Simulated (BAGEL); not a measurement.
**Si3H8 (trisilane) at RI-MP2/6-31G(d) (density fitting with cc-pvqz-jkfit, spherical functions)**

Aim: the energy change on altering one bond length of Si3H8 (trisilane) at RI-MP2/6-31G* (density fitting with cc-pvqz-jkfit, spherical functions), from 2 runs. 

The calculation is run with BAGEL 1.2.2.

1 further run of the same task is left out (set aside as unsound or not needed).

### 1 The structure to begin with

The species is Si3H8 (11 atoms), meant as a singlet with charge 0. As SMILES, `[SiH3][SiH2][SiH3]`. The shape is that of a PBE0-D4/def2-TZVP optimisation.

Bond lengths: Si1–Si2 2.338 Å, Si2–Si3 2.338 Å, Si1–H4 1.488 Å, Si1–H5 1.488 Å, Si1–H6 1.488 Å, Si2–H7 1.490 Å, Si2–H8 1.490 Å, Si3–H9 1.488 Å, Si3–H10 1.488 Å, Si3–H11 1.488 Å. Some angles: Si1–Si2–Si3 110.4°, Si1–Si2–H7 109.6°, Si1–Si2–H8 109.6°, Si3–Si2–H7 109.6°, Si3–Si2–H8 109.6°, Si2–Si1–H4 111.2°, Si2–Si1–H5 109.8°, Si2–Si1–H6 109.8°, Si2–Si3–H9 109.8°, Si2–Si3–H10 109.8°.

### 2 A single-point energy at RI-MP2/6-31G(d) (density fitting with cc-pvqz-jkfit, spherical functions)

File job.json:

```json
{ "bagel": [

{
  "title": "molecule",
  "basis": "6-31gs.json",
  "df_basis": "cc-pvqz-jkfit",
  "angstrom": true,
  "geometry": [
    { "atom": "Si", "xyz": [   -1.292570,    1.366730,   -0.525270 ] },
    { "atom": "Si", "xyz": [   -0.462570,   -0.807300,   -0.296320 ] },
    { "atom": "Si", "xyz": [    1.631930,   -0.774400,    0.742750 ] },
    { "atom": "H", "xyz": [   -2.625850,    1.367720,   -1.185120 ] },
    { "atom": "H", "xyz": [   -0.354030,    2.180440,   -1.344070 ] },
    { "atom": "H", "xyz": [   -1.422540,    2.000090,    0.814640 ] },
    { "atom": "H", "xyz": [   -0.343400,   -1.440160,   -1.640160 ] },
    { "atom": "H", "xyz": [   -1.410380,   -1.620800,    0.516390 ] },
    { "atom": "H", "xyz": [    1.515950,   -0.154940,    2.090430 ] },
    { "atom": "H", "xyz": [    2.583820,    0.031780,   -0.068050 ] },
    { "atom": "H", "xyz": [    2.179610,   -2.149160,    0.894770 ] }
  ]
},
{ "title": "hf", "charge": 0 },
{ "title": "mp2", "charge": 0, "ncore": 15 }

]}
```

The basis set 6-31G* is read from a file made from the Basis Set Exchange's data (not shown).

The run is started by

```bash
$ BAGEL_NUM_THREADS=1 BAGEL job.json > job.out
```

Output:

```text
* using 1 threads per process

  ===============================================================
  ===============================================================

  *** Geometry ***

  { "atom" : "Si", "xyz" : [     -2.442603,      2.582745,     -0.992616 ] },
  { "atom" : "Si", "xyz" : [     -0.874131,     -1.525576,     -0.559964 ] },
  { "atom" : "Si", "xyz" : [      3.083901,     -1.463404,      1.403594 ] },
  { "atom" : "H", "xyz" : [     -4.962137,      2.584616,     -2.239552 ] },
  { "atom" : "H", "xyz" : [     -0.669020,      4.120434,     -2.539924 ] },
  { "atom" : "H", "xyz" : [     -2.688211,      3.779622,      1.539446 ] },
  { "atom" : "H", "xyz" : [     -0.648932,     -2.721508,     -3.099453 ] },
  { "atom" : "H", "xyz" : [     -2.665232,     -3.062868,      0.975836 ] },
  { "atom" : "H", "xyz" : [      2.864730,     -0.292794,      3.950340 ] },
  { "atom" : "H", "xyz" : [      4.882712,      0.060055,     -0.128596 ] },
  { "atom" : "H", "xyz" : [      4.118866,     -4.061324,      1.690870 ] },

  Number of auxiliary basis functions:      852

  Since a DF basis is specified, we compute 2- and 3-index integrals:
    o Being stored without compression. Storage requirement is 0.033 GB

  Number of basis functions:       70
  Number of electrons      :       50

    * METHOD: MOLECULE                             0.80

  *** RHF ***

  === Nuclear Repulsion ===
   193.1178371177

      * DIIS with orbital gradients will be used.

  === RHF iteration (6-31gs.json) ===
      0       -871.32170613          0.00880514           0.16
      1       -871.37708514          0.00268264           0.15
      2       -871.38222695          0.00054773           0.15
      3       -871.38244706          0.00009738           0.15
      4       -871.38245750          0.00001364           0.15
      5       -871.38245776          0.00000279           0.15
      6       -871.38245777          0.00000063           0.15
      7       -871.38245777          0.00000015           0.15
      8       -871.38245777          0.00000003           0.15
      9       -871.38245777          0.00000001           0.15
    * SCF iteration converged.

    * Permanent dipole moment:
           (    0.019011,     0.033138,     0.012114) a.u.

    * METHOD: HF                                   1.78

  *** RHF ***

  === Nuclear Repulsion ===
   193.1178371177

      * DIIS with orbital gradients will be used.

  === RHF iteration (6-31gs.json) ===
      0       -871.38245777          0.00000000           0.14
    * SCF iteration converged.

    * Permanent dipole moment:
           (    0.019011,     0.033139,     0.012114) a.u.

  === DF-MP2 calculation ===

    * freezing 15 orbitals
    * 3-index integral transformation done
    * assembly done

      MP2 correlation energy:   -0.2380637258      0.05

      MP2 total energy:       -871.6205214998

    * METHOD: MP2                                  0.36

  ===============================================================
```

It took 3.3 s on 1 thread of Arm Neoverse V2, shared host; peak memory 0.15 GiB.

### 3 The distorted shape, same level

File input.json:

```json
{ "bagel": [

{
  "title": "molecule",
  "basis": "6-31gs.json",
  "df_basis": "cc-pvqz-jkfit",
  "angstrom": "true",
  "geometry": [
    { "atom": "Si", "xyz": [      -1.417083,       1.692868,      -0.559616 ] },
    { "atom": "Si", "xyz": [      -0.462570,      -0.807300,      -0.296320 ] },
    { "atom": "Si", "xyz": [       1.631930,      -0.774400,       0.742750 ] },
    { "atom": "H", "xyz": [      -2.750363,       1.693858,      -1.219466 ] },
    { "atom": "H", "xyz": [      -0.478543,       2.506578,      -1.378416 ] },
    { "atom": "H", "xyz": [      -1.547053,       2.326228,       0.780294 ] },
    { "atom": "H", "xyz": [      -0.343400,      -1.440160,      -1.640160 ] },
    { "atom": "H", "xyz": [      -1.410380,      -1.620800,       0.516390 ] },
    { "atom": "H", "xyz": [       1.515950,      -0.154940,       2.090430 ] },
    { "atom": "H", "xyz": [       2.583820,       0.031780,      -0.068050 ] },
    { "atom": "H", "xyz": [       2.179610,      -2.149160,       0.894770 ] }
  ]
},

{
  "title": "hf"
},

{
  "title": "mp2",
  "ncore": 15
}

]}
```

The basis set 6-31G* is read from a file made from the Basis Set Exchange's data (not shown).

The run is started by

```bash
$ BAGEL_NUM_THREADS=1 BAGEL input.json > input.out
```

Output:

```text
* using 1 threads per process

  ===============================================================
  ===============================================================

  *** Geometry ***

  { "atom" : "Si", "xyz" : [     -2.677899,      3.199057,     -1.057521 ] },
  { "atom" : "Si", "xyz" : [     -0.874131,     -1.525576,     -0.559964 ] },
  { "atom" : "Si", "xyz" : [      3.083901,     -1.463404,      1.403594 ] },
  { "atom" : "H", "xyz" : [     -5.197433,      3.200928,     -2.304457 ] },
  { "atom" : "H", "xyz" : [     -0.904315,      4.736746,     -2.604829 ] },
  { "atom" : "H", "xyz" : [     -2.923506,      4.395934,      1.474542 ] },
  { "atom" : "H", "xyz" : [     -0.648932,     -2.721508,     -3.099453 ] },
  { "atom" : "H", "xyz" : [     -2.665232,     -3.062868,      0.975836 ] },
  { "atom" : "H", "xyz" : [      2.864730,     -0.292794,      3.950340 ] },
  { "atom" : "H", "xyz" : [      4.882712,      0.060055,     -0.128596 ] },
  { "atom" : "H", "xyz" : [      4.118866,     -4.061324,      1.690870 ] },

  Number of auxiliary basis functions:      852

  Since a DF basis is specified, we compute 2- and 3-index integrals:
    o Being stored without compression. Storage requirement is 0.033 GB

  Number of basis functions:       70
  Number of electrons      :       50

    * METHOD: MOLECULE                             0.80

  *** RHF ***

  === Nuclear Repulsion ===
   183.6378305173

      * DIIS with orbital gradients will be used.

  === RHF iteration (6-31gs.json) ===
      0       -871.30578781          0.00864579           0.16
      1       -871.36083065          0.00258717           0.15
      2       -871.36583340          0.00048446           0.15
      3       -871.36601410          0.00008429           0.15
      4       -871.36602189          0.00001297           0.15
      5       -871.36602212          0.00000321           0.15
      6       -871.36602213          0.00000071           0.15
      7       -871.36602213          0.00000013           0.15
      8       -871.36602213          0.00000003           0.15
      9       -871.36602213          0.00000001           0.15
    * SCF iteration converged.

    * Permanent dipole moment:
           (    0.011988,     0.020554,     0.007619) a.u.

    * METHOD: HF                                   1.78

  *** RHF ***

  === Nuclear Repulsion ===
   183.6378305173

      * DIIS with orbital gradients will be used.

  === RHF iteration (6-31gs.json) ===
      0       -871.36602213          0.00000000           0.15
    * SCF iteration converged.

    * Permanent dipole moment:
           (    0.011988,     0.020554,     0.007619) a.u.

  === DF-MP2 calculation ===

    * freezing 15 orbitals
    * 3-index integral transformation done
    * assembly done

      MP2 correlation energy:   -0.2373388969      0.05

      MP2 total energy:       -871.6033610288

    * METHOD: MP2                                  0.37

  ===============================================================
```

Wall time 3.3 s (1 thread of Arm Neoverse V2, shared host); peak memory 0.15 GiB.

### 4 What came out

Level: RI-MP2/6-31G* (density fitting with cc-pvqz-jkfit, spherical functions), 15 core orbitals frozen.

| quantity | value |
| --- | --- |
| first shape: total energy | -871.62052 Eh |
| first shape: correlation energy (15 core orbitals frozen) | -238.1 mEh |
| distorted shape: total energy | -871.60336 Eh |
| distorted shape: correlation energy (15 core orbitals frozen) | -237.3 mEh |
| energy change with the Si1–Si2 bond stretched from 2.338 to 2.689 Å | 0.467 eV |

With the Si1–Si2 bond stretched from 2.338 to 2.689 Å the energy rises by 0.47 eV (10.8 kcal/mol). The first shape isn't relaxed at this level, so the change isn't measured from a minimum.
